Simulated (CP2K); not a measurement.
# GFN1-xTB run of AlNH2Cl (SMILES [NH2][Al][Cl])

Aim: the vertical doublet–quartet gap of AlNH2Cl at GFN1-xTB, from 2 runs. 

The calculation is run with CP2K 2026.2.

4 further runs of the same task are left out: 2 that didn't finish, 2 set aside as unsound or not needed. Runs told in other sessions of the task aren't counted.

## 1. The system as given

AlNH2Cl: 5 atoms, total charge 0, spin state doublet. SMILES: `[NH2][Al][Cl]`. The shape is that of a PBE0-D4/def2-TZVP optimisation. This is one conformer, not always the lowest.

Bond lengths: N1–Al2 1.765 Å, Al2–Cl3 2.116 Å, N1–H4 1.007 Å, N1–H5 1.009 Å. Angles: N1–Al2–Cl3 116.7°, Al2–N1–H4 124.9°, Al2–N1–H5 124.1°, H4–N1–H5 111.0°.

## 2. The energy at GFN1-xTB

File molecule.xyz:

```xyz
5

N     -0.549400     0.461700    -0.232000
Al     0.402600    -0.291600     1.049100
Cl     1.907000    -1.649700     0.440800
H     -1.293600     1.123300    -0.083500
H     -0.416600     0.282700    -1.215900
```

File molecule.inp:

```
&FORCE_EVAL
   METHOD QUICKSTEP
   &DFT
      CHARGE 0
      MULTIPLICITY 2
      UKS T
      &QS
         METHOD XTB
         EPS_DEFAULT 1.0E-10
         &XTB
            GFN_TYPE 1
            CHECK_ATOMIC_CHARGES F
         &END XTB
      &END QS
      &POISSON
         PERIODIC NONE
         POISSON_SOLVER ANALYTIC
      &END POISSON
      &SCF
         SCF_GUESS ATOMIC
         EPS_SCF 1.0E-06
         MAX_SCF 150
         ADDED_MOS 8
         &DIAGONALIZATION
            ALGORITHM STANDARD
         &END DIAGONALIZATION
         &MIXING
            METHOD BROYDEN_MIXING
            ALPHA 0.4
            NBUFFER 8
         &END MIXING
      &END SCF
      &PRINT
         &MOMENTS
            PERIODIC F
            REFERENCE COM
            MAX_MOMENT 1
         &END MOMENTS
         &MO ON
            ENERGIES T
            OCCUPATION_NUMBERS T
            NDIGITS 6
            &EACH
               QS_SCF 0
            &END EACH
            ADD_LAST NUMERIC
         &END MO
         &HIRSHFELD OFF
         &END HIRSHFELD
      &END PRINT
   &END DFT
   &SUBSYS
      &CELL
         ABC [angstrom] 19.2 18.8 18.3
         PERIODIC NONE
      &END CELL
      &TOPOLOGY
         COORD_FILE_NAME molecule.xyz
         COORD_FILE_FORMAT XYZ
         &CENTER_COORDINATES
         &END CENTER_COORDINATES
      &END TOPOLOGY
   &END SUBSYS
&END FORCE_EVAL

&GLOBAL
   PROJECT molecule
   RUN_TYPE ENERGY
   PRINT_LEVEL MEDIUM
&END GLOBAL
```

The run is started by

```sh
OMP_NUM_THREADS=1 cp2k.psmp -i molecule.inp > molecule.out 2>&1
```

Log:

```text
CP2K| version string:                                       CP2K version 2026.2
[...]
 GLOBAL| Method name                                                        CP2K
[...]
 GLOBAL| Run type                                                         ENERGY
[...]
                             - Atoms:                                          5
[...]
                             - Spherical basis functions:                     26
[...]
 Number of electrons:                                                          9
[...]
     1 NoMix/Diag. 0.40E+00    0.0     0.78214032        -9.8080331704 -9.81E+00
[...]
    28 Broy./Diag. 0.40E+00    0.0     0.00000052        -9.8660716845  2.24E-07
  *** SCF run converged in    28 steps ***
[...]
 TB_DIPOLE| Moment [Debye]         -1.48366991       1.33417437       0.52406536
 TB_DIPOLE| Derivative [a.u.]       0.00000000       0.00000000       0.00000000
[...]
 ENERGY| Total FORCE_EVAL ( QS ) energy [hartree]             -9.866071684536301
[...]
```

It took 0.84 s on 1 thread of Intel Xeon 6975P-C (Granite Rapids), shared host; peak memory 0.19 GiB.

## 3. The quartet

molecule.xyz is that of step 2.

File qs.inp:

```
&GLOBAL
  PROJECT_NAME qs
  RUN_TYPE ENERGY
  PRINT_LEVEL MEDIUM
&END GLOBAL

&FORCE_EVAL
  METHOD QUICKSTEP
  &DFT
    MULTIPLICITY 4
    LSD T
    &QS
      METHOD XTB
      EPS_DEFAULT 1.0E-10
      &XTB
        GFN_TYPE 1
        CHECK_ATOMIC_CHARGES F
      &END XTB
    &END QS
    # cluster boundary conditions
    &POISSON
      PERIODIC NONE
      POISSON_SOLVER ANALYTIC
    &END POISSON
    &SCF
      SCF_GUESS ATOMIC
      EPS_SCF 1.0E-06
      MAX_SCF 40
      &OT
        MINIMIZER CG
        PRECONDITIONER FULL_SINGLE_INVERSE
      &END OT
      &OUTER_SCF
        EPS_SCF 1.0E-06
        MAX_SCF 10
      &END OUTER_SCF
    &END SCF
    # extra output
    &PRINT
      &MOMENTS
        PERIODIC F
        REFERENCE COM
        MAX_MOMENT 1
      &END MOMENTS
      &MO_CUBES
        NLUMO 3
        NHOMO -1
        WRITE_CUBE F
      &END MO_CUBES
      &HIRSHFELD OFF
      &END HIRSHFELD
    &END PRINT
  &END DFT
  # atoms, cell and kinds
  &SUBSYS
    # box in angstrom
    &CELL
      ABC 19.2 18.8 18.3
      PERIODIC NONE
    &END CELL
    &TOPOLOGY
      COORD_FILE_NAME molecule.xyz
      COORD_FILE_FORMAT XYZ
      &CENTER_COORDINATES
      &END CENTER_COORDINATES
    &END TOPOLOGY
  &END SUBSYS
&END FORCE_EVAL
```

The run is started by

```sh
OMP_NUM_THREADS=1 cp2k.psmp qs.inp > qs.out
```

Log:

```text
CP2K| version string:                                       CP2K version 2026.2
[...]
 GLOBAL| Method name                                                        CP2K
[...]
 GLOBAL| Run type                                                         ENERGY
[...]
                             - Atoms:                                          5
[...]
                             - Spherical basis functions:                     26
[...]
 Number of electrons:                                                         10
[...]
     1 OT CG       0.80E-01    0.0     0.05619616        -9.4546629831 -9.45E+00
[...]
    13 OT CG       0.20E+00    0.0     0.00000071        -9.5459140148 -6.78E-11
  *** SCF run converged in    13 steps ***
[...]
 TB_DIPOLE| Moment [Debye]         -0.81094372       0.76811129       0.89423767
 TB_DIPOLE| Derivative [a.u.]       0.00000000       0.00000000       0.00000000
[...]
 ENERGY| Total FORCE_EVAL ( QS ) energy [hartree]             -9.545914014801763
[...]
```

Wall time 1.4 s (1 thread of Intel Xeon 6975P-C (Granite Rapids), shared host); peak memory 0.2 GiB.

## 4. Results

At GFN1-xTB:

```
                                          quantity         value
                             doublet: total energy   -9.86607 Eh
doublet: dipole moment (from atomic charges alone)        2.06 D
       doublet: HOMO energy (highest over α and β)      -9.73 eV
        doublet: LUMO energy (lowest over α and β)      -9.73 eV
                        doublet: dispersion energy  -3.43 kJ/mol
                             quartet: total energy   -9.54591 Eh
quartet: dipole moment (from atomic charges alone)        1.43 D
       quartet: HOMO energy (highest over α and β)      -3.09 eV
                        quartet: dispersion energy  -3.43 kJ/mol
  vertical energy of the quartet above the doublet      8.712 eV
```

In words: The method runs without spin polarisation, so open shells lack the exchange term that lowers high spin: such gaps come out too high and can have the wrong sign. At this shape the quartet lies 8.71 eV (841 kJ/mol) above the doublet. The dipole (doublet) comes from point charges on the atoms alone, without atomic dipoles, so it is partial. HOMO and LUMO (doublet) coincide because both belong to a partly filled level; that is no closing of a gap. The dipole (quartet) comes from point charges on the atoms alone, without atomic dipoles, so it is partial.
